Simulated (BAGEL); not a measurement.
# [NH4]+ (ammonium) at HF/def2-TZVPP (density fitting with cc-pvqz-jkfit)

Aim: the vertical singlet–triplet gap of [NH4]+ (ammonium) at HF/def2-TZVPP (density fitting with cc-pvqz-jkfit), from 2 runs. 

The calculation is run with BAGEL 1.2.2.

1 further run of the same task is left out (set aside as unsound or not needed). Runs told in other sessions of the task aren't counted.

## Step 1: The molecule

[NH4]+ has 5 atoms, charge +1, and is taken as a singlet. SMILES: `[NH4+]`. The shape is that of a PBE0-D4/def2-TZVP optimisation.

Bond lengths: N1–H2 1.024 Å, N1–H3 1.024 Å, N1–H4 1.024 Å, N1–H5 1.024 Å. Angles: H2–N1–H3 109.5°, H2–N1–H4 109.5°, H2–N1–H5 109.5°, H3–N1–H4 109.5°, H3–N1–H5 109.5°, H4–N1–H5 109.5°.

## Step 2: The energy at HF/def2-TZVPP (density fitting with cc-pvqz-jkfit)

The input, calc.json:

```json
{ "bagel" : [

{
  "title" : "molecule",
  "basis" : "tzvpp",
  "df_basis" : "cc-pvqz-jkfit",
  "angstrom" : true,
  "geometry" : [
    { "atom" : "N", "xyz" : [       0.000010,       0.000010,       0.000000 ] },
    { "atom" : "H", "xyz" : [       0.453330,      -0.447860,       0.801010 ] },
    { "atom" : "H", "xyz" : [      -0.972430,       0.216180,       0.235210 ] },
    { "atom" : "H", "xyz" : [       0.023940,      -0.633460,      -0.803650 ] },
    { "atom" : "H", "xyz" : [       0.495160,       0.865130,      -0.232580 ] }
  ]
},

{ "title" : "hf", "charge" : 1 },

{ "title" : "print", "file" : "orbitals.molden", "orbitals" : true }

]}
```

Launch:

```
$ BAGEL_NUM_THREADS=1 BAGEL calc.json > calc.out
```

Output:

```text
* using 1 threads per process

  ===============================================================
  ===============================================================

  *** Geometry ***

  { "atom" : "N", "xyz" : [      0.000019,      0.000019,      0.000000 ] },
  { "atom" : "H", "xyz" : [      0.856670,     -0.846333,      1.513690 ] },
  { "atom" : "H", "xyz" : [     -1.837626,      0.408521,      0.444482 ] },
  { "atom" : "H", "xyz" : [      0.045240,     -1.197066,     -1.518678 ] },
  { "atom" : "H", "xyz" : [      0.935717,      1.634859,     -0.439513 ] },

  Number of auxiliary basis functions:      310

  Since a DF basis is specified, we compute 2- and 3-index integrals:
    o Being stored without compression. Storage requirement is 0.019 GB

  Number of basis functions:       87
  Number of electrons      :       11

    * METHOD: MOLECULE                             0.09

  *** RHF ***

  === Nuclear Repulsion ===
    16.3752700781

      * DIIS with orbital gradients will be used.

  === RHF iteration (tzvpp) ===
      0        -56.49400404          0.02015909           0.01
      1        -56.55435233          0.00910670           0.01
      2        -56.56528091          0.00186538           0.01
      3        -56.56603425          0.00020228           0.01
      4        -56.56604313          0.00001488           0.01
      5        -56.56604318          0.00000237           0.01
      6        -56.56604318          0.00000011           0.01
      7        -56.56604318          0.00000002           0.01
      8        -56.56604318          0.00000000           0.01
    * SCF iteration converged.

    * Permanent dipole moment:
           (    0.000013,     0.000019,     0.000004) a.u.

    * METHOD: HF                                   0.16

    * METHOD: PRINT                                0.02

  ===============================================================
```

Run time: 0.4 s. Hardware: 1 thread of Arm Neoverse V1, shared host.

## Step 3: The triplet, same level

The input, job.json:

```json
{ "bagel" : [

{
  "title" : "molecule",
  "basis" : "tzvpp",
  "df_basis" : "cc-pvqz-jkfit",
  "angstrom" : true,
  "geometry" : [
    { "atom" : "N", "xyz" : [    0.000010,    0.000010,    0.000000 ] },
    { "atom" : "H", "xyz" : [    0.453330,   -0.447860,    0.801010 ] },
    { "atom" : "H", "xyz" : [   -0.972430,    0.216180,    0.235210 ] },
    { "atom" : "H", "xyz" : [    0.023940,   -0.633460,   -0.803650 ] },
    { "atom" : "H", "xyz" : [    0.495160,    0.865130,   -0.232580 ] }
  ]
},
{ "title" : "uhf", "charge" : 1, "nopen" : 2 },
{ "title" : "print", "file" : "orbitals.molden", "orbitals" : true }

]}
```

Launch:

```
$ BAGEL_NUM_THREADS=1 BAGEL job.json > job.out
```

Output:

```text
* using 1 threads per process

  ===============================================================
  ===============================================================

  *** Geometry ***

  { "atom" : "N", "xyz" : [      0.000019,      0.000019,      0.000000 ] },
  { "atom" : "H", "xyz" : [      0.856670,     -0.846333,      1.513690 ] },
  { "atom" : "H", "xyz" : [     -1.837626,      0.408521,      0.444482 ] },
  { "atom" : "H", "xyz" : [      0.045240,     -1.197066,     -1.518678 ] },
  { "atom" : "H", "xyz" : [      0.935717,      1.634859,     -0.439513 ] },

  Number of auxiliary basis functions:      310

  Since a DF basis is specified, we compute 2- and 3-index integrals:
    o Being stored without compression. Storage requirement is 0.019 GB

  Number of basis functions:       87
  Number of electrons      :       11

    * METHOD: MOLECULE                             0.09

  *** Open-shell HF ***

  === Nuclear Repulsion ===
    16.3752700781

      * DIIS with orbital gradients will be used.

  === UHF iteration (tzvpp) ===
      0        -55.99163451          0.02291191           0.02
      1        -56.03354400          0.00603836           0.02
      2        -56.03712323          0.00211000           0.02
      3        -56.03819293          0.00106039           0.02
      4        -56.03856329          0.00085489           0.02
      5        -56.03911973          0.00076079           0.02
      6        -56.03961413          0.00073424           0.02
      7        -56.03988563          0.00072726           0.03
      8        -56.04013576          0.00073424           0.03
      9        -56.03980983          0.00071946           0.03
     10        -56.03986733          0.00070954           0.03
     11        -56.04026181          0.00061204           0.03
     12        -56.04086050          0.00044026           0.03
     13        -56.04094620          0.00030353           0.03
     14        -56.04104352          0.00042652           0.03
     15        -56.04108407          0.00026556           0.03
     16        -56.04111036          0.00019735           0.03
     17        -56.04110584          0.00017454           0.03
     18        -56.04110523          0.00016340           0.03
     19        -56.04109089          0.00011195           0.03
     20        -56.04108654          0.00009215           0.03
     21        -56.04108482          0.00008481           0.03
     22        -56.04108639          0.00008164           0.02
     23        -56.04108752          0.00008060           0.03
     24        -56.04108916          0.00008236           0.03
     25        -56.04108559          0.00007810           0.03
     26        -56.04108374          0.00007271           0.03
     27        -56.04108211          0.00005139           0.03
     28        -56.04108104          0.00003151           0.03
     29        -56.04108160          0.00001989           0.03
     30        -56.04108198          0.00000906           0.03
     31        -56.04108203          0.00000582           0.03
     32        -56.04108204          0.00000534           0.03
     33        -56.04108208          0.00000413           0.03
     34        -56.04108211          0.00000246           0.03
     35        -56.04108212          0.00000117           0.03
     36        -56.04108212          0.00000111           0.03
     37        -56.04108212          0.00000115           0.03
     38        -56.04108212          0.00000091           0.03
     39        -56.04108212          0.00000064           0.03
     40        -56.04108212          0.00000025           0.03
     41        -56.04108212          0.00000020           0.03
     42        -56.04108212          0.00000013           0.03
     43        -56.04108212          0.00000010           0.03
     44        -56.04108212          0.00000008           0.03
     45        -56.04108212          0.00000005           0.03
     46        -56.04108212          0.00000003           0.03
     47        -56.04108212          0.00000003           0.03
     48        -56.04108212          0.00000003           0.03
     49        -56.04108212          0.00000002           0.03
     50        -56.04108212          0.00000002           0.03
     51        -56.04108212          0.00000002           0.03
     52        -56.04108212          0.00000001           0.03
     53        -56.04108212          0.00000001           0.03
    * SCF iteration converged.

    * S^2 (UHF) is 2.0085

    * Permanent dipole moment:
           (    0.141127,    -0.319689,    -0.000697) a.u.

    * METHOD: UHF                                  1.42

    * METHOD: PRINT                                0.02

  ===============================================================
```

Wall time 1.7 s (1 thread of Arm Neoverse V1, shared host).

## Step 4: Results

At HF/def2-TZVPP (density fitting with cc-pvqz-jkfit):

```
                                        quantity         value
                           singlet: total energy  -56.56604 Eh
                            singlet: HOMO energy     -27.19 eV
                            singlet: LUMO energy      -3.24 eV
                          singlet: HOMO–LUMO gap      23.95 eV
                           triplet: total energy  -56.04108 Eh
                                   triplet: ⟨S²⟩         2.009
vertical energy of the triplet above the singlet     14.285 eV
```

**Reading.** At this shape the triplet lies 14.28 eV (1378 kJ/mol) above the singlet.
